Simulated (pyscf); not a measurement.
HO–SiH₂–O–SiH₂–OH -> cyclic H₄O₃Si₂ (SMILES O[SiH]1O[SiH2]O1) + H₂, a concerted two-bond exchange (singlet surface; H–O, H–Si broken, O–Si, H–H formed). Structures and frequencies: ωB97X-D3(BJ)/def2-SVP in PySCF. Energies in kcal/mol from the reactant's lowest minimum found.

GFN2-xTB: tblite. 

Question: Quick GFN2-xTB single points give ΔE‡ = 67.7 kcal/mol and ΔE = +22.7 kcal/mol. What does ωB97M-D3(BJ)/def2-TZVP give, and how far is the quick result from it?

Answer: ωB97M-D3(BJ)/def2-TZVP gives ΔE‡ = 54.1 kcal/mol and ΔE = +5.5 kcal/mol. GFN2-xTB lies 13.6 kcal/mol over it in the barrier and 17.2 kcal/mol over it in the reaction energy, so on this step it does not hold to within 3.0 kcal/mol. ωB97M-D3(BJ)/def2-TZVP has limits of its own. On the product side the descent ends in the ring and H₂ side by side, not bonded to each other, 0.4 kcal/mol over the separated species and 49.1 kcal/mol under the saddle at ωB97X-D3(BJ)/def2-TZVP. cyclic H₄O₃Si₂ (SMILES O[SiH]1O[SiH2]O1) is a four-membered ring closed by Si–O bonds; its two Si atoms merely sit close across the ring. One saddle was located; it need not be the lowest between these sides.
